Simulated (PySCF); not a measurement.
Computed NMR parameters against published values

Mapped SMILES: `[CH3:1][CH2:2][CH2:3][F:4]`; H(Xn) means a hydrogen on atom n.

What is known from experiment: δ 19F F4 -218.6 ppm (measured; G. Saielli, R. Bini, A. Bagno, Computational 19F NMR. 2. Organic compounds, RSC Adv. 2014, ESI (exp. from Berger-Braun-Kalinowski 1994 and Everett 1995)).
δ 13C C3 85.2; C2 23.6; C1 9.2; δ 1H H(C3) 4.30; H(C2) 1.68; H(C1) 0.97 ppm (measured; solution, not stated per compound (mostly CDCl3 or CCl4); Pretsch, Buehlmann, Badertscher, Structure Determination of Organic Compounds, 4th ed. (2009)).

[PySCF 2.14: PBE0-D3(BJ)/def2-SVP structure; NMR shieldings at B3LYP/pcSseg-2/GIAO; one averaged value for each set of equivalent atoms; a single conformation; non-relativistic; isolated molecule]

Problem. Set the calculated values beside the experiment.

Solution. 
Reference values: measured (G. Saielli, R. Bini, A. Bagno, Computational 19F NMR. 2. Organic compounds, RSC Adv. 2014, ESI (exp. from Berger-Braun-Kalinowski 1994 and Everett 1995)).
```tsv
atoms	quantity	reference	computed
F4	δ 19F vs CFCl3	-218.6	-246.7
```

Reference values: measured (solution, not stated per compound (mostly CDCl3 or CCl4); Pretsch, Buehlmann, Badertscher, Structure Determination of Organic Compounds, 4th ed. (2009)).
```tsv
atoms	quantity	reference	computed	computed, scaled
C3	δ 13C	85.2	89.4	83.5
C2	δ 13C	23.6	30.2	26.9
C1	δ 13C	9.2	12.6	10.1
H(C3)	δ 1H	4.30	4.39	4.31
H(C2)	δ 1H	1.68	1.59	1.60
H(C1)	δ 1H	0.97	1.09	1.11
```

Computed shifts are σ(ref) − σ with the named reference compound (TMS for H and C) calculated as an isolated molecule at the same level. The measured values may be among those fitted. Expected solution values come from regression of measured δ (H and C: mostly CDCl3, vs TMS) on computed σ: 13C (scatter 2.4 ppm rms); 1H (scatter 0.18 ppm rms). Occasional misses reach two or three times the rms, and more in compound classes unlike the fitted ones.

Problem. How far are the unscaled 13C shifts from the references?

Solution. Mean signed difference +4.73 ppm, mean absolute 4.73 ppm over 3 comparisons; the largest is +6.6 ppm at C2 (sp3 CH2).

Problem. How far are the unscaled 1H shifts from the references?

Solution. Mean signed difference +0.04 ppm, mean absolute 0.10 ppm over 3 comparisons; the largest is +0.12 ppm at H(C1) (hydrogen on a methyl carbon).

7 of the 8 published NMR values on file for this molecule are compared.

The B3LYP/pcSseg-2 NMR shielding run behind this (11 atoms in its input) took 22 s on one thread (processor not recorded).
